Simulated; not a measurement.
A nudged elastic band was laid between two geometries of C2H2B (5 atoms, charge 1, multiplicity 1).

Method: UKS PBE-D4/6-31G.

```
movable images  : 5
climbing image  : yes
spring          : 5.0 eV/Å²
optimiser       : quadratic models (default)
start path      : through a guess of the saddle point
force threshold : 0.03 eV/Å
iteration limit : 60
end points      : relaxed
```

First end point:

```xyz
5
Properties=species:S:1:pos:R:3
B -1.123 0.447 -0.428
C -0.343 -0.662 -0.011
C 0.215 0.713 -0.038
H 0.063 -1.635 0.266
H 1.188 1.137 0.210
```

Last end point:

```xyz
5
Properties=species:S:1:pos:R:3
B -0.705 -1.128 -0.057
C 0.044 0.079 0.003
C 0.704 1.131 0.056
H -1.325 -2.131 -0.105
H 1.281 2.049 0.103
```

Question: What changes between the two ends?

Answer: Bonds broken: B1–C3, C2–H4. Bonds formed: B1–H4.

Question: What energy profile does the band end with?

Answer: It converged. The highest image is number 2 of 0 to 6, 2.90 eV above the first end and 4.41 eV above the last; the last end lies 1.51 eV below the first. Neighbouring images differ by up to 2.0 eV, so the band resolves the path poorly. A vibrational analysis at the climbing image gives one clearly imaginary mode, 1169i cm⁻¹: a first-order saddle point. Limits of this set-up: no polarisation functions, the dipole of an ion depends on the origin.

| image | path coordinate (Å) | energy (eV) | B1–C3 (Å) | C2–H4 (Å) | B1–H4 (Å) |
| --- | --- | --- | --- | --- | --- |
| 0 | 0.00 | 0.00 | 1.42 | 1.09 | 2.49 |
| 1 | 0.81 | 1.85 | 1.47 | 1.09 | 2.10 |
| 2 | 1.63 | 2.90 | 1.52 | 1.51 | 1.29 |
| 3 | 2.31 | 1.39 | 1.70 | 2.15 | 1.15 |
| 4 | 2.98 | -0.61 | 2.15 | 2.55 | 1.15 |
| 5 | 3.66 | -1.30 | 2.57 | 2.58 | 1.17 |
| 6 | 4.34 | -1.51 | 2.66 | 2.60 | 1.18 |

Question: What is the geometry of the highest image?

Answer: 
```xyz
5
Properties=species:S:1:pos:R:3
B -0.942 -0.038 -0.300
C 0.469 -0.740 0.265
C 0.405 0.573 0.044
H -0.885 -1.310 -0.088
H 0.953 1.514 0.079
```

The band took 19 iterations and of the order of 100 core-seconds.

Run time: 100 s on 1 thread of Arm Neoverse V1 (shared host), peak memory 0.094 GiB.
